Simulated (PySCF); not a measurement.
# H2O: NMR shifts at several levels of theory

Aim: compute the NMR shifts of H2O (`O`) at several levels, and see how far they spread and what each costs.

Programs: PySCF 2.14.0, with density-fitted response routines of our own. Each step states its level of theory. These are calculated values for one molecule in the gas phase, unless marked as measured. Atoms are numbered from 0 throughout.

## Step 1: The molecule as given

3 atoms, charge 0, multiplicity 1; geometry from: MMFF94s.

Bonds of the start (Å): O0–H1 0.97, O0–H2 0.97.

## Step 2: Relaxing the molecule at PBE0-D3(BJ)/def2-SVP

The job: settings as JSON, then the geometry in Å.

```
{"job": {"xc": "PBE0", "basis": "def2-SVP", "d3": "d3bj", "grid": 1, "kind": "geom"}, "charge": 0, "multiplicity": 1}
O      0.007295     0.397748     0.000000
H     -0.766988    -0.184874     0.000000
H      0.759693    -0.212874     0.000000
```

Log:

```text
step   0  E = -76.27648736  max force = 0.006448
step   1  E = -76.27660314  max force = 0.000326
step   2  E = -76.27660323  max force = 0.000031
optimisation converged
```

It took 0.7 s on 1 thread, shared host.

The steps of the relaxation:

```csv
step,energy from step 0 (eV),largest force component (eV/Å)
0,0.0000,0.3316
1,-0.0032,0.0168
2,-0.0032,0.0016
```

Close pairs (by a distance rule), those that changed most:

```csv
bond,before (Å),after (Å),change (Å)
O0–H2,0.969,0.963,-0.006
O0–H1,0.969,0.963,-0.006
```

The final coordinates are the input of the step that follows.

```csv
at the end point,value
point group (found at 0.08 Å tolerance),C2v
"rotational constants (GHz, main isotopes)","789.5, 440.6, 282.8"
dipole moment (D),2.03
```

## Step 3: Shielding tensors: PBE0/pcSseg-1

The job: settings as JSON, then the geometry in Å.

```
{"job": {"kind": "nmr", "xc": "PBE0", "basis": "pcSseg-1", "pop": false}, "charge": 0, "multiplicity": 1}
O     -0.041170     0.396536     0.000000
H     -0.729748    -0.276184    -0.000000
H      0.770917    -0.120353    -0.000000
```

With the program's defaults for keys left out, this is: GIAO PBE0/pcSseg-1 NMR shielding, non-relativistic, gas phase.

Log:

```text
coarse grid: 2328 points
cycle   1  E = -76.2432796859  dE = -5.488e-03  |g| = 6.477e-01  |ddm| = 1.203e+00
cycle   2  E = -76.1908823166  dE =  5.240e-02  |g| = 8.572e-01  |ddm| = 7.515e-01
cycle   3  E = -76.3171473249  dE = -1.263e-01  |g| = 2.366e-02  |ddm| = 4.387e-01
cycle   4  E = -76.3172391875  dE = -9.186e-05  |g| = 2.923e-03  |ddm| = 1.070e-02
cycle   5  E = -76.3172404186  dE = -1.231e-06  |g| = 3.313e-04  |ddm| = 1.326e-03
final grid: 21952 points
cycle   6  E = -76.3321265708  dE = -7.114e-06  |g| = 2.934e-03  |ddm| = 5.932e-03
cycle   7  E = -76.3321256286  dE =  9.422e-07  |g| = 3.737e-03  |ddm| = 3.038e-03
cycle   8  E = -76.3321278704  dE = -2.242e-06  |g| = 9.990e-05  |ddm| = 1.759e-03
cycle   9  E = -76.3321278722  dE = -1.814e-09  |g| = 6.097e-06  |ddm| = 5.771e-05
cycle  10  E = -76.3321278722  dE = -7.532e-12  |g| = 1.197e-06  |ddm| = 4.624e-06
converged SCF energy = -76.3321278722

GIAO shielding tensors (ppm)
atom      isotropic    diamagn.    paramagn.     s11        s22        s33       span
  0 O      334.561     384.006     -49.445    314.261    335.157    354.265     40.004
  1 H       30.973      30.751       0.221     23.683     25.390     43.845     20.162
  2 H       30.973      30.752       0.221     23.683     25.390     43.846     20.163
```

It took 0.3 s on 1 thread, shared host.

Shifts follow as δ = σ(reference) − σ, with reference shieldings (ppm) from runs at the same level and on the same kind of geometry: 1H TMS 31.27, 17O H2O 334.6. The references are single molecules in the gas phase, so shifts against H2O, NH3, PH3, H3PO4 or CFCl3 are not on the usual liquid scales and can be off by tens of ppm. This molecule is itself the reference for 17O, where its shift is zero by definition. Atoms listed in one row are averaged.

```csv
atoms,environment,σ (ppm),δ (ppm)
"H1, H2",hydrogen on an oxygen,30.97,0.29
O0,oxygen bonded to 2 H,334.6,0.0
```

## Step 4: NMR shieldings: PBE0/pcSseg-2

The job: settings as JSON, then the geometry in Å.

```
{"job": {"kind": "nmr", "xc": "PBE0", "basis": "pcSseg-2", "pop": false}, "charge": 0, "multiplicity": 1}
O     -0.041170     0.396536     0.000000
H     -0.729748    -0.276184    -0.000000
H      0.770917    -0.120353    -0.000000
```

Level: GIAO PBE0/pcSseg-2 NMR shielding, non-relativistic, gas phase.

Log:

```text
coarse grid: 2328 points
cycle   1  E = -76.3075010558  dE = -8.600e-03  |g| = 6.600e-01  |ddm| = 9.306e-01
cycle   2  E = -76.2117800394  dE =  9.572e-02  |g| = 9.865e-01  |ddm| = 7.055e-01
cycle   3  E = -76.3852961515  dE = -1.735e-01  |g| = 2.977e-02  |ddm| = 4.321e-01
cycle   4  E = -76.3854467647  dE = -1.506e-04  |g| = 5.213e-03  |ddm| = 1.162e-02
cycle   5  E = -76.3854501893  dE = -3.425e-06  |g| = 6.370e-04  |ddm| = 2.331e-03
final grid: 21952 points
cycle   6  E = -76.3812822862  dE = -2.598e-05  |g| = 2.569e-03  |ddm| = 7.046e-03
cycle   7  E = -76.3812814665  dE =  8.196e-07  |g| = 3.246e-03  |ddm| = 2.107e-03
cycle   8  E = -76.3812831856  dE = -1.719e-06  |g| = 2.745e-04  |ddm| = 1.318e-03
cycle   9  E = -76.3812831978  dE = -1.225e-08  |g| = 1.576e-05  |ddm| = 9.633e-05
cycle  10  E = -76.3812831979  dE = -3.536e-11  |g| = 2.789e-06  |ddm| = 7.433e-06
converged SCF energy = -76.3812831979

GIAO shielding tensors (ppm)
atom      isotropic    diamagn.    paramagn.     s11        s22        s33       span
  0 O      328.151     382.854     -54.703    305.090    319.707    359.657     54.566
  1 H       30.911      30.737       0.174     23.574     25.129     44.029     20.454
  2 H       30.911      30.738       0.173     23.575     25.129     44.030     20.455
```

Wall time 0.7 s (1 thread, shared host).

Key values: δ O0 0.0, H1 0.33 ppm (means over like atoms).

## Step 5: NMR shieldings: PBE0/STO-3G

The job: settings as JSON, then the geometry in Å.

```
{"job": {"kind": "nmr", "xc": "PBE0", "basis": "STO-3G", "pop": false}, "charge": 0, "multiplicity": 1}
O     -0.041170     0.396536     0.000000
H     -0.729748    -0.276184    -0.000000
H      0.770917    -0.120353    -0.000000
```

With the program's defaults for keys left out, this is: GIAO PBE0/STO-3G NMR shielding, non-relativistic, gas phase.

Log:

```text
coarse grid: 2328 points
cycle   1  E = -75.1895812781  dE =  6.970e-02  |g| = 4.446e-01  |ddm| = 1.678e+00
cycle   2  E = -75.2293664109  dE = -3.979e-02  |g| = 3.044e-01  |ddm| = 1.050e+00
cycle   3  E = -75.2594985002  dE = -3.013e-02  |g| = 2.201e-03  |ddm| = 4.137e-01
cycle   4  E = -75.2595001055  dE = -1.605e-06  |g| = 1.126e-04  |ddm| = 2.987e-03
final grid: 21952 points
cycle   5  E = -75.2476771612  dE = -2.046e-06  |g| = 3.126e-04  |ddm| = 5.398e-03
cycle   6  E = -75.2476771828  dE = -2.161e-08  |g| = 1.697e-04  |ddm| = 5.725e-04
cycle   7  E = -75.2476771924  dE = -9.614e-09  |g| = 1.942e-05  |ddm| = 2.608e-04
cycle   8  E = -75.2476771926  dE = -1.292e-10  |g| = 4.211e-07  |ddm| = 2.838e-05
converged SCF energy = -75.2476771926

GIAO shielding tensors (ppm)
atom      isotropic    diamagn.    paramagn.     s11        s22        s33       span
  0 O      341.708     377.306     -35.597    337.532    340.740    346.853      9.321
  1 H       33.747      30.396       3.352     27.296     31.211     42.736     15.441
  2 H       33.748      30.396       3.351     27.296     31.211     42.737     15.441
```

It took 0.1 s on 1 thread, shared host.

In short: δ O0 0.0, H1 -1.14 ppm (means over like atoms).

## Step 6: Shielding tensors: PBE0/6-31G

The job: settings as JSON, then the geometry in Å.

```
{"job": {"kind": "nmr", "xc": "PBE0", "basis": "6-31G", "pop": false}, "charge": 0, "multiplicity": 1}
O     -0.041170     0.396536     0.000000
H     -0.729748    -0.276184    -0.000000
H      0.770917    -0.120353    -0.000000
```

Level: GIAO PBE0/6-31G NMR shielding, non-relativistic, gas phase.

Log:

```text
coarse grid: 2328 points
cycle   1  E = -76.2303952310  dE =  2.612e-02  |g| = 6.437e-01  |ddm| = 1.223e+00
cycle   2  E = -76.1769027404  dE =  5.349e-02  |g| = 8.493e-01  |ddm| = 1.033e+00
cycle   3  E = -76.3114104732  dE = -1.345e-01  |g| = 7.092e-03  |ddm| = 5.998e-01
cycle   4  E = -76.3114229958  dE = -1.252e-05  |g| = 6.976e-04  |ddm| = 7.694e-03
cycle   5  E = -76.3114231213  dE = -1.255e-07  |g| = 5.284e-05  |ddm| = 8.693e-04
final grid: 21952 points
cycle   6  E = -76.3009405175  dE = -4.964e-06  |g| = 1.442e-03  |ddm| = 5.462e-03
cycle   7  E = -76.3009402989  dE =  2.186e-07  |g| = 1.803e-03  |ddm| = 1.917e-03
cycle   8  E = -76.3009408861  dE = -5.873e-07  |g| = 5.183e-05  |ddm| = 1.164e-03
cycle   9  E = -76.3009408867  dE = -5.602e-10  |g| = 1.401e-06  |ddm| = 3.434e-05
converged SCF energy = -76.3009408867

GIAO shielding tensors (ppm)
atom      isotropic    diamagn.    paramagn.     s11        s22        s33       span
  0 O      318.488     387.893     -69.405    299.116    312.725    343.623     44.507
  1 H       32.828      29.802       3.026     26.248     28.263     43.973     17.725
  2 H       32.828      29.803       3.026     26.248     28.263     43.973     17.725
```

It took 0.4 s on 1 thread, shared host.

Key values: δ O0 0.0, H1 -0.22 ppm (means over like atoms).

## Step 7: Shielding tensors: PBE0/6-31G*

The job: settings as JSON, then the geometry in Å.

```
{"job": {"kind": "nmr", "xc": "PBE0", "basis": "6-31G*", "pop": false}, "charge": 0, "multiplicity": 1}
O     -0.041170     0.396536     0.000000
H     -0.729748    -0.276184    -0.000000
H      0.770917    -0.120353    -0.000000
```

With the program's defaults for keys left out, this is: GIAO PBE0/6-31G* NMR shielding, non-relativistic, gas phase.

Log:

```text
coarse grid: 2328 points
cycle   1  E = -76.2549973761  dE =  1.229e-03  |g| = 6.500e-01  |ddm| = 1.211e+00
cycle   2  E = -76.2052150590  dE =  4.978e-02  |g| = 8.362e-01  |ddm| = 9.643e-01
cycle   3  E = -76.3343426146  dE = -1.291e-01  |g| = 2.169e-02  |ddm| = 5.693e-01
cycle   4  E = -76.3344316577  dE = -8.904e-05  |g| = 2.439e-03  |ddm| = 1.302e-02
cycle   5  E = -76.3344328476  dE = -1.190e-06  |g| = 2.414e-04  |ddm| = 1.599e-03
final grid: 21952 points
cycle   6  E = -76.3239194298  dE = -5.397e-06  |g| = 1.507e-03  |ddm| = 5.653e-03
cycle   7  E = -76.3239192129  dE =  2.169e-07  |g| = 1.853e-03  |ddm| = 1.920e-03
cycle   8  E = -76.3239198305  dE = -6.176e-07  |g| = 6.144e-05  |ddm| = 1.173e-03
cycle   9  E = -76.3239198312  dE = -7.410e-10  |g| = 5.657e-06  |ddm| = 3.647e-05
converged SCF energy = -76.3239198312

GIAO shielding tensors (ppm)
atom      isotropic    diamagn.    paramagn.     s11        s22        s33       span
  0 O      324.178     389.490     -65.312    302.923    318.871    350.740     47.817
  1 H       32.127      28.726       3.401     25.241     26.935     44.205     18.964
  2 H       32.127      28.727       3.401     25.242     26.935     44.206     18.964
```

Run time: 0.5 s. Hardware: 1 thread, shared host.

This run: δ O0 0.0, H1 -0.16 ppm (means over like atoms).

## Step 8: Shielding tensors: PBE0/6-311+G(2d,p)

The job: settings as JSON, then the geometry in Å.

```
{"job": {"kind": "nmr", "xc": "PBE0", "basis": "6-311+G(2d,p)", "pop": false}, "charge": 0, "multiplicity": 1}
O     -0.041170     0.396536     0.000000
H     -0.729748    -0.276184    -0.000000
H      0.770917    -0.120353    -0.000000
```

Level: GIAO PBE0/6-311+G(2d,p) NMR shielding, non-relativistic, gas phase.

Log:

```text
coarse grid: 2328 points
cycle   1  E = -76.2937535150  dE = -4.067e-03  |g| = 6.496e-01  |ddm| = 9.071e-01
cycle   2  E = -76.1906824087  dE =  1.031e-01  |g| = 9.966e-01  |ddm| = 7.919e-01
cycle   3  E = -76.3700256167  dE = -1.793e-01  |g| = 3.292e-02  |ddm| = 5.005e-01
cycle   4  E = -76.3702193779  dE = -1.938e-04  |g| = 5.260e-03  |ddm| = 1.426e-02
cycle   5  E = -76.3702230552  dE = -3.677e-06  |g| = 6.453e-04  |ddm| = 2.207e-03
final grid: 21952 points
cycle   6  E = -76.3731598843  dE = -1.886e-05  |g| = 3.604e-03  |ddm| = 5.596e-03
cycle   7  E = -76.3731580667  dE =  1.818e-06  |g| = 4.627e-03  |ddm| = 3.320e-03
cycle   8  E = -76.3731615690  dE = -3.502e-06  |g| = 3.953e-04  |ddm| = 2.121e-03
cycle   9  E = -76.3731615953  dE = -2.638e-08  |g| = 2.096e-05  |ddm| = 1.599e-04
cycle  10  E = -76.3731615954  dE = -7.755e-11  |g| = 3.127e-06  |ddm| = 1.077e-05
converged SCF energy = -76.3731615954

GIAO shielding tensors (ppm)
atom      isotropic    diamagn.    paramagn.     s11        s22        s33       span
  0 O      326.566     383.820     -57.254    303.384    316.294    360.019     56.635
  1 H       31.661      30.392       1.269     24.569     26.310     44.105     19.536
  2 H       31.662      30.393       1.269     24.569     26.310     44.106     19.537
```

Wall time 0.9 s (1 thread, shared host).

Key values: δ O0 0.0, H1 -0.15 ppm (means over like atoms).

(Continued in part 2 of 2.)
